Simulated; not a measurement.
Breaking the S1–H2 bond in SH (multiplicity 2 held). Energies count from the point at 1.347 Å.


Signs of static correlation in cc-pV(T+d)Z, with CASSCF(7,5), from runs.

| R (Å) | T1 of restricted CCSD | ⟨S²⟩ of UHF | largest double amplitude of restricted CCSD | weight of the CASSCF reference in MRCISD | CASSCF natural occupations |
|---|---|---|---|---|---|
| 1.078 | 0.016 | 0.764 | 0.048 | 0.935 | 2.00 2.00 1.98 1.00 0.02 |
| 1.213 | 0.016 | 0.764 | 0.047 | 0.934 | 2.00 1.99 1.98 1.00 0.02 |
| 1.347 | 0.016 | 0.764 | 0.046 | 0.932 | 2.00 2.00 1.98 1.00 0.03 |
| 1.482 | 0.017 | 0.764 | 0.064 | 0.932 | 2.00 2.00 1.96 1.00 0.04 |
| 1.617 | 0.018 | 0.767 | 0.094 | 0.931 | 2.00 2.00 1.94 1.00 0.06 |
| 1.819 | 0.021 | 0.952 | 0.148 | 0.931 | 2.00 2.00 1.90 1.00 0.11 |
| 2.021 | (withheld) | 1.320 | (withheld) | 0.931 | 2.00 2.00 1.82 1.00 0.18 |
| 2.358 | 0.056 | 1.602 | 0.324 | 0.932 | 2.00 2.00 1.63 1.00 0.37 |
| 2.695 | 0.157 | 1.703 | 0.340 | 0.933 | 2.00 2.00 1.41 1.00 0.60 |
| 3.099 | 0.289 | 1.744 | 0.145 | 0.934 | 2.00 2.00 1.22 1.00 0.78 |
| 3.638 | 0.353 | 1.758 | 0.089 | 0.934 | 2.00 2.00 1.10 1.00 0.90 |
| 4.312 | 0.376 | 1.762 | 0.097 | 0.934 | 2.00 2.00 1.03 1.00 0.97 |
| 5.389 | 0.383 | 1.762 | 0.098 | 0.934 | 2.00 2.00 1.01 1.00 0.99 |

Task: Some entries are withheld; supply them.

Result: 
- 2.021, T1 of restricted CCSD: 0.028
- 2.021, largest double amplitude of restricted CCSD: 0.211

Doubts at one or more of the structures used: a restricted determinant that unrestricted orbitals would lower (RO-CCSD(T)/cc-pV(T+d)Z); other coupled-cluster roots lie near (RO-CCSD(T)/cc-pV(T+d)Z); T1 above 0.05 (RO-CCSD(T)/cc-pV(T+d)Z, U-CCSD(T)/cc-pV(T+d)Z); a spin-contaminated determinant (U-CCSD(T)/cc-pV(T+d)Z).
